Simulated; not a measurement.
Species: NO, net charge 0, doublet state. 
Geometry from a B3LYP-D3(BJ)/def2-TZVP optimisation:
SMILES: [N][O]
```xyz
2

N      0.0000     0.0000    -0.6106
O      0.0000     0.0000     0.5343
```
Charge 0, spin multiplicity 2.

Basis-set convergence of Hartree-Fock and MP2 correlation energies (hartree) with the program. Correlated levels leave the core frozen unless marked. Open shells are spin-unrestricted. Spin-orbit coupling is left out. No relativistic terms.

| basis | functions | E(HF) | E(corr, MP2) |
|---|---|---|---|
| def2-SVP | 28 | -129.14151 | -0.31546 |
| def2-TZVPP | 62 | -129.30351 | -0.39358 |
| def2-QZVPP | 114 | -129.30896 | -0.42376 |

Extrapolating the two largest sets (X = 3 and 4) as X^-3: E(corr) = (64·(-0.42376) - 27·(-0.39358))/37 = -0.4458 Eh, an estimate of the basis-set limit. The largest set recovers 95.1 % of it, the smallest 70.8 %.
